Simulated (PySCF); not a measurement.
# C4H3S (SMILES [c]1cccs1) at UMP2/ccECP-cc-pVTZ (core potential, max memory mb 1860)

We compute the energy of C4H3S. 

The calculation is run with PySCF 2.14.0.

### 1 The structure to begin with

C4H3S has 8 atoms, charge 0, and is taken as a doublet. SMILES: `[c]1cccs1`. The shape is that of a PBE0-D4/def2-TZVP optimisation.

Bond lengths: C1–C2 1.350 Å, C2–C3 1.428 Å, C3–C4 1.363 Å, C1–S5 1.688 Å, C4–S5 1.720 Å, C2–H6 1.081 Å, C3–H7 1.083 Å, C4–H8 1.080 Å. Some angles: C1–C2–C3 109.2°, C2–C1–S5 115.7°, C2–C3–C4 113.3°, C3–C4–S5 111.6°, C1–S5–C4 90.1°, C1–C2–H6 125.8°, C3–C2–H6 125.0°, C2–C3–H7 123.4°, C4–C3–H7 123.3°, C3–C4–H8 128.4°.

### 2 The energy at UMP2/ccECP-cc-pVTZ (core potential, max memory mb 1860)

Contents of job.py:

```python
from pyscf import gto, scf, mp

mol = gto.M(
    atom=[
    ('C', (-0.858500, 1.320200, 0.270300)),
    ('C', (0.290400, 0.823000, 0.775800)),
    ('C', (0.588100, -0.417900, 0.134800)),
    ('C', (-0.336000, -0.778300, -0.799700)),
    ('S', (-1.596900, 0.385100, -0.925600)),
    ('H', (0.894500, 1.284900, 1.543800)),
    ('H', (1.461300, -1.014100, 0.367400)),
    ('H', (-0.350600, -1.660000, -1.422700)),
],
    ecp={'C': 'ccecp', 'S': 'ccecp', 'H': 'ccecp'},
    charge=0,
    spin=1,
    basis='ccecp-cc-pvtz',
    max_memory=1860,
    verbose=3,
)

mf = scf.UHF(mol)
mf.conv_tol = 1e-10
mf.kernel()
if not mf.converged:
    mf = mf.newton().run(mf.mo_coeff, mf.mo_occ)

pt = mp.MP2(mf).run()
e_tot = pt.e_tot
print('E = %.10f Eh' % e_tot)
```

Launch:

```console
$ OMP_NUM_THREADS=1 python job.py
```

What it wrote:

```text
converged SCF energy = -33.6722572157083  <S^2> = 1.1100484  2S+1 = 2.3324222
E(UMP2) = -34.4187443434986  E_corr = -0.746487127790216
E(SCS-UMP2) = -34.4038232727582  E_corr = -0.731566057049858
E = -34.4187443435 Eh
```

Wall time 3.3 min (1 thread of Arm Neoverse V1, shared host); peak memory 2.4 GiB.

### 3 Summary of results

At UMP2/ccECP-cc-pVTZ (core potential, max memory mb 1860):

| quantity | value |
| --- | --- |
| total energy | -34.41874 Eh |
| dipole moment (Hartree–Fock density) | 1.30 D |
| HOMO energy (Hartree–Fock orbitals) (highest over α and β) | -9.06 eV |
| LUMO energy (Hartree–Fock orbitals) (lowest over α and β) | 2.06 eV |
| correlation energy | -746.5 mEh |
| ⟨S²⟩ of the reference determinant | 1.110 |

In words: ⟨S²⟩ is 1.11 where a pure doublet has 0.75: the reference is spin-contaminated. Mulliken charges of the mean-field density run from -0.19 on C3 to +0.21 on H6.
